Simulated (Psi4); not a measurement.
# H2O2 (hydrogen peroxide): MP2/heavy-aug-cc-pVDZ (density fitting, density fitting for correlation, sweep point 3)

Aim: the vertical singlet–triplet gap of H2O2 (hydrogen peroxide) at MP2/heavy-aug-cc-pVDZ (density fitting, density fitting for correlation, sweep point 3), from 2 runs. Input form: a Python script.

Program for the calculation: Psi4 1.11.

## (1) The structure to begin with

H2O2: 4 atoms, total charge 0, spin state singlet. As SMILES, `OO`. The shape is that of a PBE0-D4/def2-TZVP optimisation.

Bond lengths: O1–O2 1.426 Å, O1–H3 0.965 Å, O2–H4 0.965 Å. Angles: O1–O2–H4 101.1°, O2–O1–H3 101.1°.

## (2) A single-point energy at MP2/heavy-aug-cc-pVDZ (density fitting, density fitting for correlation, sweep point 3)

The input, h2o2.py:

```python
import psi4

psi4.set_memory('1600 MB')
psi4.set_num_threads(1)
psi4.core.set_output_file('h2o2.out', False)

m = psi4.geometry("""
O     -0.486800    -0.581100     0.030600
O      0.048300     0.728400     0.206900
H      0.186400    -1.117000     0.467400
H      0.252100     0.969800    -0.704900
symmetry c1
""")

psi4.set_options({
    'basis': 'heavy-aug-cc-pVDZ',
    'puream': True,
    'scf_type': 'df',
    'num_frozen_docc': 2,
})

E = psi4.energy('mp2')
print(f'mp2 energy: {E:.10f} Eh')
```

Launch:

```sh
$ python h2o2.py
```

h2o2.out:

```text
[...]
  Running in c1 symmetry.
[...]
  Nuclear repulsion =   37.283118773714371
[...]
  Multiplicity = 1
[...]
  Nalpha       = 9
  Nbeta        = 9
[...]
    Number of basis functions: 56
[...]
   @DF-RHF iter   1:  -150.75413223092320   -7.04961e-01   5.69851e-03 ADIIS/DIIS
[...]
   @DF-RHF iter  12:  -150.80250805973139   -9.66338e-13   4.57334e-09 DIIS
[...]
    Orbital Energies [Eh]
    ---------------------
    Doubly Occupied:
       1A    -20.639606     2A    -20.639307     3A     -1.492279
       4A     -1.215659     5A     -0.723117     6A     -0.715856
       7A     -0.618351     8A     -0.517067     9A     -0.483010
[...]
  @DF-RHF Final Energy:  -150.80250805973139
   => Energetics <=
    Nuclear Repulsion Energy =             37.2831187737143708
    One-Electron Energy =                -282.0827482559276405
    Two-Electron Energy =                  93.9971214224818823
    Total Energy =                       -150.8025080597313945
[...]
 Multipole Moments:
 ------------------------------------------------------------------------------------
     Multipole            Electronic (a.u.)      Nuclear  (a.u.)        Total (a.u.)
 ------------------------------------------------------------------------------------
 L = 1.  Multiply by 2.5417464519 to convert [e a0] to [Debye]
 Dipole X            :         -0.1471964            0.7731780            0.6259816
 Dipole Y            :          0.0494490           -0.2596362           -0.2101871
 Dipole Z            :          0.0797377           -0.4187680           -0.3390303
 Magnitude           :                                                    0.7422756
[...]
```

On the terminal:

```text
mp2 energy: -151.2148226379 Eh
```

Run time: 1.9 s. Hardware: 1 thread of AMD EPYC 7R43 (Zen 3), shared host; peak memory 0.19 GiB.

## (3) The triplet, same level

The input, h2o2.py:

```python
import psi4

psi4.set_memory('1600 MB')
psi4.set_num_threads(1)
psi4.core.set_output_file('psi4.out', False)

molecule = psi4.geometry("""
0 3
O     -0.486800    -0.581100     0.030600
O      0.048300     0.728400     0.206900
H      0.186400    -1.117000     0.467400
H      0.252100     0.969800    -0.704900
symmetry c1
""")

options = {'basis': 'heavy-aug-cc-pVDZ', 'reference': 'uhf', 'puream': True, 'scf_type': 'df', 'num_frozen_docc': 2, 'maxiter': 150}
psi4.set_options(options)

e, wfn = psi4.energy('mp2', molecule=molecule, return_wfn=True)
print('E =', round(e, 9))
```

Launch:

```sh
$ python h2o2.py
```

psi4.out:

```text
[...]
  Running in c1 symmetry.
[...]
  Nuclear repulsion =   37.283118773714371
[...]
  Multiplicity = 3
[...]
  Nalpha       = 10
  Nbeta        = 8
[...]
    Number of basis functions: 56
[...]
   @DF-UHF iter   1:  -150.55072913250379   -5.01558e-01   5.95385e-03 DIIS/ADIIS
[...]
   @DF-UHF iter  20:  -150.61547288913610   -1.70530e-12   9.28222e-09 DIIS
[...]
   @S^2 Observed:                2.054132210E+00
[...]
    Orbital Energies [Eh]
    ---------------------
    Alpha Occupied:
       1A    -20.646883     2A    -20.646794     3A     -1.572573
       4A     -1.306822     5A     -0.815524     6A     -0.743659
       7A     -0.733920     8A     -0.577351     9A     -0.571669
      10A     -0.311474
    Alpha Virtual:
      11A      0.141292    12A      0.145737    13A      0.169118
      14A      0.187879    15A      0.229165    16A      0.232134
      17A      0.235966    18A      0.291718    19A      0.368339
      20A      0.415102    21A      0.812580    22A      0.837412
      23A      0.862202    24A      0.920957    25A      0.970231
[...]
  @DF-UHF Final Energy:  -150.61547288913610
   => Energetics <=
    Nuclear Repulsion Energy =             37.2831187737143708
    One-Electron Energy =                -281.9153820780563819
    Two-Electron Energy =                  94.0167904152059180
    Total Energy =                       -150.6154728891361003
  UHF NO Occupations:
  HONO-2 :    8  A 1.9807743
  HONO-1 :    9  A 1.0000000
[...]
 Multipole Moments:
 ------------------------------------------------------------------------------------
     Multipole            Electronic (a.u.)      Nuclear  (a.u.)        Total (a.u.)
 ------------------------------------------------------------------------------------
 L = 1.  Multiply by 2.5417464519 to convert [e a0] to [Debye]
 Dipole X            :         -0.2250170            0.7731780            0.5481609
 Dipole Y            :          0.0755615           -0.2596362           -0.1840747
 Dipole Z            :          0.1218798           -0.4187680           -0.2968882
 Magnitude           :                                                    0.6500050
[...]
```

The script printed:

```text
E = -151.012607633
```

It took 2.2 s on 1 thread of AMD EPYC 7R43 (Zen 3), shared host; peak memory 0.19 GiB.

## (4) What came out

At MP2/heavy-aug-cc-pVDZ (density fitting, density fitting for correlation, sweep point 3), 2 core orbitals frozen:

| quantity | value |
| --- | --- |
| singlet: total energy | -151.21482 Eh |
| singlet: HOMO energy (Hartree–Fock orbitals) | -13.14 eV |
| singlet: LUMO energy (Hartree–Fock orbitals) | 3.02 eV |
| singlet: HOMO–LUMO gap (Hartree–Fock orbitals) | 16.17 eV |
| singlet: correlation energy (2 core orbitals frozen) | -412.3 mEh |
| triplet: total energy | -151.01261 Eh |
| triplet: HOMO energy (Hartree–Fock orbitals) (highest over α and β) | -8.48 eV |
| triplet: LUMO energy (Hartree–Fock orbitals) (lowest over α and β) | 0.95 eV |
| triplet: correlation energy (2 core orbitals frozen) | -397.1 mEh |
| triplet: ⟨S²⟩ of the reference determinant | 2.054 |
| vertical energy of the triplet above the singlet | 5.503 eV |

At this shape the triplet lies 5.50 eV (531 kJ/mol) above the singlet.
